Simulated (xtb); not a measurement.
xtb input:

```bash
xtb mol.xyz --gfn 2 --sp --chrg 0 --uhf 0
```
mol.xyz:
```
4

Al    -0.00000000     0.00000000     0.00000000
F     -0.00033933     1.63398176     0.02535082
F      1.41503821    -0.81619414    -0.04509083
F     -1.41469888    -0.81778762     0.01974001
```

Q: Predict the final energy.

A: -15.50207 Eh (GFN2-xTB).
